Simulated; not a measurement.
Input file for the program: R-PBE0/def2-TZVPPD on CH5N (SMILES CN) with ghost functions, monomers drawn apart or pushed together. Files ending in .json are basis or fitting sets from the Basis Set Exchange.

Input:
```yaml
crystal:
  periodic: [false, false, false]
  atoms:
    - {symbol: C, position_ang: [-0.33991149, -0.99502346, 4.54354967]}
    - {symbol: N, position_ang: [0.05055175, 0.35443991, 4.13870947]}
    - {symbol: H, position_ang: [0.38383890, -1.70967630, 4.14898371]}
    - {symbol: H, position_ang: [-1.30667218, -1.23555650, 4.09879831]}
    - {symbol: H, position_ang: [-0.41549294, -1.14961639, 5.62745269]}
    - {symbol: H, position_ang: [0.95563208, 0.60138060, 4.52007308]}
    - {symbol: H, position_ang: [-0.61322983, 1.04159785, 4.47459055]}
basis:
  gaussian:
    orbitals: def2-TZVPPD.json
    ghost_atoms:
      - {symbol: Ge, position_ang: [0.10564829, 0.26755293, 0.49318717]}
      - {symbol: H, position_ang: [0.53967548, 1.70022514, 0.82415899]}
      - {symbol: H, position_ang: [-1.31361809, -0.01192895, 1.00408223]}
      - {symbol: H, position_ang: [1.09898156, -0.75566073, 1.05850432]}
      - {symbol: H, position_ang: [0.09336918, 0.11522221, -1.04620297]}
hamiltonian:
  xc: {name: PBE0}
scf: {lower_state_search: off}
```

Output:

```
WARN dft: RAYON_NUM_THREADS=2 ignored (pool sized by the plan → 2); use --threads N
Functional definition: PBE0
these checks for a lower state are left out or cut short: stability, starts, cluster_reference, orbital_swaps, neighbouring_geometries, increment
integrals: 0.20 GiB planned
1224 factors; their error is unknown
mean field: 1.66 GiB planned
mean field evaluation 1: about -2600.0073 eV, gradient 5.5e1 eV
mean field evaluation 2: about -2594.1507 eV, gradient 7.4e1 eV
mean field evaluation 4: about -2606.3234 eV, gradient 3.4e0 eV
mean field evaluation 8: about -2606.3408 eV, gradient 3.8e-2 eV
mean field evaluation 16: about -2606.3408 eV, gradient 5.1e-7 eV
mean field -2606.34079801 eV, -95.7812576856 hartree, gradient 5.1e-7 eV, S^2 0.000000; 0 other end points of the search recorded, 0 dependent functions left out
reference -2606.34082838 eV, -95.7812588018 hartree; 9, 9 occupied and 272, 272 virtual orbitals, 1224 factors
Total energy: -2606.34082838 eV, -95.7812588018 hartree
Checks for a lower state left out: stability, starts, cluster_reference, orbital_swaps, neighbouring_geometries, increment
```

The run converged.

Cost: very roughly 5 core-seconds.
